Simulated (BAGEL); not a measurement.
# One shape, several levels: doublet [NH4]2+

Aim: a comparison of 6 runs (ROHF/6-31G*, UHF/6-31G*, UHF/def2-TZVPP, CASPT2(7,8)/6-31G*, CASPT2(7,8)/def2-TZVPP, NEVPT2(7,8)/def2-TZVPP) of doublet [NH4]2+. 

Program for the calculation: BAGEL 1.2.2.

1 further run of the same task is left out (set aside as unsound or not needed). Runs told in other sessions of the task aren't counted.

### Step 1. The molecule

[NH4]2+: 5 atoms, total charge +2, spin state doublet. SMILES of the parent species: `[NH4+]`. The shape is that of a PBE0-D4/def2-TZVP optimisation. That shape belongs to the parent species and isn't relaxed for this state.

Bond lengths: N1–H2 1.024 Å, N1–H3 1.024 Å, N1–H4 1.024 Å, N1–H5 1.024 Å. Angles: H2–N1–H3 109.5°, H2–N1–H4 109.5°, H2–N1–H5 109.5°, H3–N1–H4 109.5°, H3–N1–H5 109.5°, H4–N1–H5 109.5°.

### Step 2. The energy at ROHF/6-31G(d) (density fitting with cc-pvqz-jkfit, spherical functions) (run 1)

Input file job.json:

```json
{ "bagel" : [

{
  "title" : "molecule",
  "basis" : "6-31gs.json",
  "df_basis" : "cc-pvqz-jkfit",
  "angstrom" : true,
  "geometry" : [
    { "atom" : "N", "xyz" : [       0.000010,       0.000010,       0.000000 ] },
    { "atom" : "H", "xyz" : [       0.453330,      -0.447860,       0.801010 ] },
    { "atom" : "H", "xyz" : [      -0.972430,       0.216180,       0.235210 ] },
    { "atom" : "H", "xyz" : [       0.023940,      -0.633460,      -0.803650 ] },
    { "atom" : "H", "xyz" : [       0.495160,       0.865130,      -0.232580 ] }
  ]
},

{ "title" : "rohf", "charge" : 2, "nopen" : 1 },

{ "title" : "print", "file" : "orbitals.molden", "orbitals" : true }

]}
```

The basis set 6-31G* is read from a file made from the Basis Set Exchange's data (not shown).

Launch:

```console
BAGEL_NUM_THREADS=1 BAGEL job.json > job.out
```

The program printed:

```text
* using 1 threads per process

  ===============================================================
  ===============================================================

  *** Geometry ***

  { "atom" : "N", "xyz" : [      0.000019,      0.000019,      0.000000 ] },
  { "atom" : "H", "xyz" : [      0.856670,     -0.846333,      1.513690 ] },
  { "atom" : "H", "xyz" : [     -1.837626,      0.408521,      0.444482 ] },
  { "atom" : "H", "xyz" : [      0.045240,     -1.197066,     -1.518678 ] },
  { "atom" : "H", "xyz" : [      0.935717,      1.634859,     -0.439513 ] },

  Number of auxiliary basis functions:      310

  Since a DF basis is specified, we compute 2- and 3-index integrals:
    o Being stored without compression. Storage requirement is 0.001 GB

  Number of basis functions:       22
  Number of electrons      :       11

    * METHOD: MOLECULE                             0.05

  *** Open-shell HF ***

  === Nuclear Repulsion ===
    16.3752700781

      * DIIS with orbital gradients will be used.

  === ROHF iteration (6-31gs.json) ===
      0        -55.53014936          0.05784309           0.00
      1        -55.57863185          0.01663029           0.00
      2        -55.58158102          0.00491890           0.00
[... 58 lines of this table left out ...]
     61        -55.58249478          0.00000001           0.00
    * SCF iteration converged.

    * S^2 (ROHF) is 0.7500

    * Permanent dipole moment:
           (   -0.088102,     0.199628,     0.000426) a.u.

    * METHOD: ROHF                                 0.22

    * METHOD: PRINT                                0.00

  ===============================================================
```

It took 0.4 s on 1 thread of Arm Neoverse V1, shared host.

### Step 3. The energy at UHF/6-31G(d) (density fitting with cc-pvqz-jkfit, spherical functions) (run 2)

Input file hf.json:

```json
{ "bagel": [

{
  "title": "molecule",
  "basis": "6-31gs.json",
  "df_basis": "cc-pvqz-jkfit",
  "angstrom": true,
  "geometry": [
    { "atom": "N", "xyz": [    0.000010,    0.000010,    0.000000 ] },
    { "atom": "H", "xyz": [    0.453330,   -0.447860,    0.801010 ] },
    { "atom": "H", "xyz": [   -0.972430,    0.216180,    0.235210 ] },
    { "atom": "H", "xyz": [    0.023940,   -0.633460,   -0.803650 ] },
    { "atom": "H", "xyz": [    0.495160,    0.865130,   -0.232580 ] }
  ]
},
{
  "title": "uhf",
  "charge": 2,
  "nopen": 1
},
{
  "title": "print",
  "file": "orbitals.molden",
  "orbitals": true
}

]}
```

The basis set 6-31G* is read from a file made from the Basis Set Exchange's data (not shown).

Launch:

```console
BAGEL_NUM_THREADS=1 BAGEL hf.json > hf.out
```

The program printed:

```text
* using 1 threads per process

  ===============================================================
  ===============================================================

  *** Geometry ***

  { "atom" : "N", "xyz" : [      0.000019,      0.000019,      0.000000 ] },
  { "atom" : "H", "xyz" : [      0.856670,     -0.846333,      1.513690 ] },
  { "atom" : "H", "xyz" : [     -1.837626,      0.408521,      0.444482 ] },
  { "atom" : "H", "xyz" : [      0.045240,     -1.197066,     -1.518678 ] },
  { "atom" : "H", "xyz" : [      0.935717,      1.634859,     -0.439513 ] },

  Number of auxiliary basis functions:      310

  Since a DF basis is specified, we compute 2- and 3-index integrals:
    o Being stored without compression. Storage requirement is 0.001 GB

  Number of basis functions:       22
  Number of electrons      :       11

    * METHOD: MOLECULE                             0.05

  *** Open-shell HF ***

  === Nuclear Repulsion ===
    16.3752700781

      * DIIS with orbital gradients will be used.

  === UHF iteration (6-31gs.json) ===
      0        -55.53014936          0.05784309           0.00
      1        -55.58224518          0.01664670           0.00
      2        -55.58575981          0.00497945           0.00
[... 29 lines of this table left out ...]
     32        -55.58722856          0.00000001           0.00
    * SCF iteration converged.

    * S^2 (UHF) is 0.7576

    * Permanent dipole moment:
           (   -0.086969,     0.197010,     0.000349) a.u.

    * METHOD: UHF                                  0.13

    * METHOD: PRINT                                0.00

  ===============================================================
```

It took 0.3 s on 1 thread of Arm Neoverse V1, shared host.

Runs 3 to 5 aren't shown in full; the table further down has their settings and results.

### Step 4. The energy at NEVPT2(7,8)/def2-TZVPP (density fitting with cc-pvqz-jkfit) (run 6)

Input file calc.json:

```json
{ "bagel" : [

{
  "title" : "molecule",
  "basis" : "tzvpp",
  "df_basis" : "cc-pvqz-jkfit",
  "angstrom" : "true",
  "geometry" : [
    { "atom" : "N", "xyz" : [    0.000010,    0.000010,    0.000000 ] },
    { "atom" : "H", "xyz" : [    0.453330,   -0.447860,    0.801010 ] },
    { "atom" : "H", "xyz" : [   -0.972430,    0.216180,    0.235210 ] },
    { "atom" : "H", "xyz" : [    0.023940,   -0.633460,   -0.803650 ] },
    { "atom" : "H", "xyz" : [    0.495160,    0.865130,   -0.232580 ] }
  ]
},
{ "title" : "hf", "charge" : 3 },
{ "title" : "casscf", "nstate" : 1, "nact" : 8, "nclosed" : 1, "charge" : 2, "nspin" : 1, "maxiter" : 200, "natocc" : "true" },
{
  "title" : "nevpt2",
  "nstate" : 1,
  "nact" : 8,
  "nclosed" : 1,
  "charge" : 2,
  "nspin" : 1,
  "maxiter" : 200,
  "natocc" : "true",
  "ncore" : 1
},
{ "title" : "print", "file" : "orbitals.molden", "orbitals" : "true" }

]}
```

Launch:

```console
BAGEL_NUM_THREADS=1 BAGEL calc.json > calc.out
```

The program printed:

```text
* using 1 threads per process

  ===============================================================
  ===============================================================

  *** Geometry ***

[... 29 lines left out ...]
    * SCF iteration converged.
[... 1 line left out ...]
    * Permanent dipole moment:
[... 22 lines left out ...]
    * Second-order optimization converged. *
[... 11 lines left out ...]
     * ci vector, state   0, <S^2> = 0.7500
[... 4 lines left out ...]
    * METHOD: CASSCF                               6.05

    * freezing 1 orbital

  === DF-NEVPT2 calculation ===

    * 3-index integral transformation done
    * assembly done

      NEVPT2 correlation energy:   -0.1001402385      0.07

          (+0)      0.0000000000
          (+0)'     0.0000000000
          (+1)      0.0000000000
          (+1)'     0.0000000000
          (+2)      0.0000000000
          (-1)      0.0000000000
          (-1)'    -0.0407002318
          (-2)     -0.0594400067

      NEVPT2 total energy:        -55.8113739599

    * METHOD: NEVPT2                               8.71

    * METHOD: PRINT                                0.02

  ===============================================================
```

It took 15 s on 1 thread of Arm Neoverse V1, shared host; peak memory 0.54 GiB.

### Step 5. The series

| run | level | iteration cap | active rule | energy (Eh) | wall time |
| --- | --- | --- | --- | --- | --- |
| 1 | ROHF/6-31G* (density fitting with cc-pvqz-jkfit, spherical functions) | – | – | -55.582495 | 0.4 s |
| 2 | UHF/6-31G* (density fitting with cc-pvqz-jkfit, spherical functions) | – | – | -55.587229 | 0.3 s |
| 3 | UHF/def2-TZVPP (density fitting with cc-pvqz-jkfit) | – | – | -55.631654 | 1.1 s |
| 4 | CASPT2(7,8)/6-31G* (density fitting with cc-pvqz-jkfit, spherical functions) | 200 | valence | -55.732970 | 3.9 s |
| 5 | CASPT2(7,8)/def2-TZVPP (density fitting with cc-pvqz-jkfit) | 200 | valence | -55.822754 | 9 s |
| 6 | NEVPT2(7,8)/def2-TZVPP (density fitting with cc-pvqz-jkfit) | 200 | valence | -55.811374 | 15 s |

### Step 6. Outcome

| quantity | value |
| --- | --- |
| run 6: total energy | -55.81137 Eh |

What this shows: Below the UHF energy at the same shape and in the same basis (def2-TZVPP): CASPT2(7,8) -191.1 mEh; NEVPT2(7,8) -179.7 mEh. All runs together took 30 s, the longest 15 s.
